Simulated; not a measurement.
The input, for the program:

```yaml
crystal:
  periodic: [false, false, false]
  atoms:
    - {symbol: B, position_ang: [0.000000, 0.000000, 0.126768]}
    - {symbol: C, position_ang: [0.000000, 0.000000, -1.813240]}
    - {symbol: H, position_ang: [0.000000, 0.000000, 1.686473]}
basis:
  gaussian: {orbitals: 6-31G}
magnetization: {spin_polarized: true, initial_magnetization: 0}
hamiltonian: {xc: hf}
output: {orbitals: {seedname: orbitals}}
```

```sh
$ dft run in.yaml --threads 1 --pin off --events-out ev --progress --plain --max-ram 2393MiB
```

Output:

```
285 factors; integrals over basis functions are off by at most 3.0e-4 eV
mean field evaluation 1: about -1706.5879 eV, gradient 7.7e0 eV
mean field evaluation 2: about -1706.5884 eV, gradient 7.7e0 eV
mean field evaluation 4: about -1707.2650 eV, gradient 1.7e0 eV
mean field evaluation 8: about -1707.2968 eV, gradient 2.0e-3 eV
mean field evaluation 16: about -1707.3554 eV, gradient 4.9e-1 eV
mean field evaluation 32: about -1708.5714 eV, gradient 3.4e-3 eV
mean field evaluation 64: about -1708.2788 eV, gradient 2.8e-1 eV
mean field evaluation 96: about -1708.5147 eV, gradient 5.3e-1 eV
mean field evaluation 128: about -1708.2908 eV, gradient 1.3e-1 eV
mean field evaluation 160: about -1706.7346 eV, gradient 6.2e-1 eV
mean field evaluation 192: about -1708.3326 eV, gradient 1.2e-1 eV
mean field evaluation 224: about -1708.3334 eV, gradient 1.6e-4 eV
mean field evaluation 256: about -1708.5696 eV, gradient 3.1e-2 eV
mean field -1708.57142312 eV, -62.7888416884 hartree, gradient 3.6e-6 eV, S^2 1.112337; 12 other end points of the search recorded, 0 dependent functions left out
reference -1708.57142312 eV, -62.7888416884 hartree; 6, 6 occupied and 14, 14 virtual orbitals, 285 factors
Total energy: -1708.57142312 eV, -62.7888416884 hartree
```

Ran on 1 thread of Arm Neoverse V1, shared host: 0.36 s wall, 0.06 GiB peak host memory.
